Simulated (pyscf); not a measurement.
A first-order saddle from PySCF, ωB97X-D3(BJ)/def2-SVP:

```xyz
11

N      0.2526     1.5223    -0.8046
Si    -0.4190    -0.1309    -0.7001
H      1.0065     1.7248    -0.1540
H      0.5407     1.8391    -1.7281
H     -0.3772    -1.1222     1.6843
H      0.4598    -1.0895    -1.5091
H     -1.6047    -0.0650    -1.6499
N     -1.3062    -1.1266     2.1975
H     -1.7687    -0.6360     1.3744
H     -1.2992    -0.5628     3.0562
H     -1.6701    -2.0754     2.3469
```

Surface: singlet, charge 0. Lowest wavenumbers (cm⁻¹): 725i, 74, 78, 153, 176.

Problem. Name the species on either side of this saddle.

Solution. H₂N–SiH₃ + NH₃ ⇌ H₂N–SiH₃ + NH₃, a four-centre exchange read from left to right: H–Si, H–N broken and H–Si, H–N formed. At CCSD(T)/def2-TZVPP + ΔMP2(QZVPP) it lies +263.1 kJ/mol from the left side and +263.1 kJ/mol from the right (each side as separated species at their lowest minima found). On the product side the descent ends in a complex (not fully relaxed), 17.8 kJ/mol under the separated species and 281.3 kJ/mol under the saddle at ωB97X-D3(BJ)/def2-TZVP. The same reactants have a lower exit, to H₂N–SiH₂–NH₂ + H₂ (barrier +138.7 kJ/mol at ωB97M-D3(BJ)/def2-TZVP, against +255.9 kJ/mol here). One saddle was located; it need not be the lowest between these sides. The CCSD(T) − MP2 part came from the unnamed code, without density fitting, on the same reference.
